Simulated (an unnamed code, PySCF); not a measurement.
Species: C₄H₉N (charge 0, singlet). SMILES: NC1CCC1
Coordinates optimised at B3LYP-D3(BJ)/def2-TZVP (unnamed code):
```
C
H 1 1.0993
N 1 1.4551 2 113.56
H 3 1.0149 1 110.51 2 58.97
H 3 1.0149 4 106.76 1 120.23
C 1 1.5449 2 109.58 3 132.19
H 6 1.0901 1 117.93 2 -29.91
H 6 1.0907 7 109.38 1 126.45
C 1 1.5449 2 109.58 3 -132.19
H 9 1.0901 1 117.93 2 29.91
H 9 1.0907 10 109.38 1 -126.45
C 9 1.5490 10 118.20 11 -129.09
H 12 1.0889 9 117.43 10 99.85
H 12 1.0904 13 108.60 9 128.33
```
Charge 0, spin multiplicity 1.

PBE beside other levels, property by property. Cores are frozen in the correlated levels unless marked. Open shells are spin-unrestricted. Spin-orbit coupling is left out. No relativistic terms. CBS marks a two-point X^-3 extrapolation of the correlation energy; Hartree-Fock from the larger set. [CCSD(T)-MP2]/basis is that difference in the basis named. Rows marked 298 K are enthalpies with B3LYP-D3(BJ) harmonic zero-point and thermal terms from PySCF. Enthalpies of formation rest on the atoms' values in the G2/97 table (older ones for B and Si), with no core term in the frozen-core levels. Vertical energies are electronic, to the SCF solution reached for that spin. The coupled-cluster column (unnamed code) is a level with limits of its own: (a) RI-MP2/CBS(cc-pVTZ,cc-pVQZ)+[CCSD(T)-MP2]/cc-pVDZ; (b) RI-MP2/CBS(aug-cc-pVTZ,aug-cc-pVQZ)+[CCSD(T)-MP2]/aug-cc-pVTZ; (c) CCSD(T)/CBS(aug-cc-pVTZ,aug-cc-pVQZ).

```csv
property,B3LYP-D3(BJ)/def2-TZVPD (unnamed code + dftd3),PBE0/def2-TZVPD (unnamed code),B2PLYP/def2-TZVPD (unnamed code),coupled cluster,measured
enthalpy of formation at 298 K by atomisation (kcal/mol),10.1,5.3,29.4,14.1 (c),9.8
vertical ionisation energy to the doublet (eV),9.09,9.04,9.20,9.44 (b),-
vertical triplet-singlet gap (eV),5.67,5.67,5.86,5.84 (b),-
"C-N bond dissociation enthalpy, 298 K, to [CH]1CCC1 + [NH2] (NH2) (kcal/mol)",81.5,82.9,83.1,89.0 (a),-
```

Measured values: CRC Handbook, as tabulated in the package chemicals; they hold spin-orbit effects, and any other conformers, which all levels lack, and core correlation, which the frozen-core levels lack. This is an older compilation, not checked against later work.

Task: What does PBE/def2-TZVPD (unnamed code) give for each property, and on which side of the measured value, or else of coupled cluster, does it fall?

Result: 
- enthalpy of formation at 298 K by atomisation: PBE lies 23.3 kcal/mol below the measured value; PBE gives -13.5 kcal/mol.
- vertical ionisation energy to the doublet: PBE lies 0.64 eV below coupled cluster; PBE gives 8.80 eV.
- vertical triplet-singlet gap: PBE lies 0.41 eV below coupled cluster; PBE gives 5.43 eV.
- C-N bond dissociation enthalpy, 298 K, to [CH]1CCC1 + [NH2] (NH2): PBE lies 4.9 kcal/mol below coupled cluster; PBE gives 84.1 kcal/mol.
